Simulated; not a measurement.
A nudged elastic band was laid between two geometries of C2H4OS (8 atoms, charge 0, multiplicity 1).

Method: RKS PBE-D4/def2-SVP.

| Quantity | Value |
| --- | --- |
| movable images | 5 |
| climbing image | yes |
| spring | 5.0 eV/Å² |
| optimiser | quadratic models (default) |
| start path | through a guess of the saddle point |
| force threshold | 0.05 eV/Å |
| iteration limit | 60 |
| end points | relaxed |

Initial state:

```xyz
8
Properties=species:S:1:pos:R:3
S -1.589 0.643 -0.664
C 0.005 0.397 0.151
C 0.508 -0.981 0.291
O 1.117 -0.051 -0.609
H -1.325 1.909 -1.094
H 0.240 1.149 0.928
H 1.102 -1.260 1.182
H -0.057 -1.806 -0.185
```

Final state:

```xyz
8
Properties=species:S:1:pos:R:3
S -1.828 0.407 -0.776
C -0.307 0.650 -0.116
C 0.440 -0.591 0.192
O 1.818 -0.380 0.376
H -2.263 1.713 -0.842
H 1.897 0.585 0.529
H -0.068 -0.930 1.147
H 0.311 -1.454 -0.510
```

(1) What changes between the two ends?

(2) What energy profile does the band end with?

(3) What is the geometry of the highest image?

(4) What are the harmonic wavenumbers there?

Answers

(1) Bonds broken: C2–O4, C2–H6. Bonds formed: O4–H6.

(2) It converged. The highest image is number 3 of 0 to 6, 226.1 kJ/mol above the first end and 60.8 kJ/mol above the last; the last end lies 165.3 kJ/mol above the first. A vibrational analysis at the climbing image gives one clearly imaginary mode, 1284i cm⁻¹: a first-order saddle point. The orbitals stay closed-shell, which can raise the energy where a bond breaks towards radicals; this wasn't checked here.

```json
{"image": "0", "path coordinate (Å)": "0.00", "energy (kJ/mol)": "0.0", "C2–O4 (Å)": "1.42", "C2–H6 (Å)": "1.11", "O4–H6 (Å)": "2.14"}
{"image": "1", "path coordinate (Å)": "0.57", "energy (kJ/mol)": "11.0", "C2–O4 (Å)": "1.43", "C2–H6 (Å)": "1.10", "O4–H6 (Å)": "2.08"}
{"image": "2", "path coordinate (Å)": "1.14", "energy (kJ/mol)": "122.8", "C2–O4 (Å)": "1.68", "C2–H6 (Å)": "1.10", "O4–H6 (Å)": "1.74"}
{"image": "3", "path coordinate (Å)": "1.71", "energy (kJ/mol)": "226.1", "C2–O4 (Å)": "1.93", "C2–H6 (Å)": "1.36", "O4–H6 (Å)": "1.21"}
{"image": "4", "path coordinate (Å)": "2.36", "energy (kJ/mol)": "187.5", "C2–O4 (Å)": "2.17", "C2–H6 (Å)": "1.95", "O4–H6 (Å)": "0.99"}
{"image": "5", "path coordinate (Å)": "3.01", "energy (kJ/mol)": "175.2", "C2–O4 (Å)": "2.31", "C2–H6 (Å)": "2.14", "O4–H6 (Å)": "0.98"}
{"image": "6", "path coordinate (Å)": "3.66", "energy (kJ/mol)": "165.3", "C2–O4 (Å)": "2.41", "C2–H6 (Å)": "2.30", "O4–H6 (Å)": "0.98"}
```

(3) 
```xyz
8
Properties=species:S:1:pos:R:3
S -1.559 0.541 -0.881
C -0.340 0.425 0.322
C 0.455 -0.853 0.326
O 1.468 -0.004 -0.212
H -1.770 1.891 -0.796
H 0.915 0.941 0.309
H 0.667 -1.292 1.327
H 0.165 -1.649 -0.394
```

(4) 1284i, 213, 329, 491, 641, 718, 877, 959, 1019, 1077, 1103, 1177, 1233, 1451, 2142, 2561, 2943, 3006 cm⁻¹.

Run time: 2.4 min on 1 thread of Intel(R) Xeon(R) Platinum 8488C (Sapphire Rapids), on a shared host, peak memory 0.15 GiB.
